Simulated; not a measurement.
## CH₄FN, SMILES NCF: the interaction energy of a dimer with the counterpoise correction, step by step

Program: an electronic-structure code through its Python package.

Run as a notebook:

```python
import dft as az
```

```python
BASIS_SET = "def2-SVP"
LEVEL = "mp2"
```

```python
FIRST = [
    ("N", (-0.4405, -0.1727, -0.7792)),
    ("C", (0.4467, -0.1284, 0.3049)),
    ("F", (-0.0949, 0.7018, 1.2337)),
    ("H", (-1.3172, -0.3887, -0.4071)),
    ("H", (-0.6129, 0.8366, -1.0887)),
    ("H", (0.5651, -1.1072, 0.7358)),
    ("H", (1.4534, 0.2585, 0.0005)),
]
SECOND = [
    ("N", (2.8458, 1.8272, -1.7978)),
    ("C", (1.8336, 2.6831, -2.253)),
    ("F", (1.5417, 3.5362, -1.2371)),
    ("H", (3.5529, 2.4018, -1.4462)),
    ("H", (2.4988, 1.3815, -0.8895)),
    ("H", (2.173, 3.2511, -3.1015)),
    ("H", (0.9107, 2.1164, -2.5411)),
]

def energy(atoms, ghosts=()):
    molecule = az.Crystal.molecule()
    for symbol, xyz in atoms:
        molecule = molecule.atom(symbol, xyz)
    calc = (
        molecule.calculation()
        .basis(gaussian=BASIS_SET)
        .correlation(LEVEL)
    )
    deck = calc.input()
    if ghosts:
        deck = deck.set(az.key.basis.gaussian.ghost_atoms, [{"symbol": s, "position_ang": list(xyz)} for s, xyz in ghosts])
    return az.Session.from_dict(deck).plan().execute().report["free_energy_ev"]

# ghost atoms carry the functions of the partner
both = energy(FIRST + SECOND)
alone = energy(FIRST) + energy(SECOND)
ghosted = energy(FIRST, SECOND) + energy(SECOND, FIRST)
print(f"dimer {both:.6f} eV")
print(f"interaction, uncorrected   {96.485332 * (both - alone):8.3f} kJ/mol")
print(f"interaction, counterpoise  {96.485332 * (both - ghosted):8.3f} kJ/mol")
print(f"basis-set superposition    {96.485332 * (alone - ghosted):8.3f} kJ/mol")
```

    dimer -10580.729008 eV
    interaction, uncorrected      2.878 kJ/mol
    interaction, counterpoise     7.942 kJ/mol
    basis-set superposition       5.064 kJ/mol

Uncorrected it is 2.878 kJ/mol, with the counterpoise correction 7.942 kJ/mol; the difference, 5.06 kJ/mol, is the superposition error. In this basis both values are repulsive.

Reading the output:
- Total energies depend on the basis set; only differences at equal settings carry meaning.
- The dimer is a generated trial pose of unrelaxed monomers, not a minimum, so the figure is no binding energy, and the basis set is small.
- It ran for 4.7 s on 1 thread of Intel(R) Xeon(R) 6975P-C (Granite Rapids) (shared host), peak memory 0.29 GiB.

(Lines on the test bed's own set-up are left out of the output.)
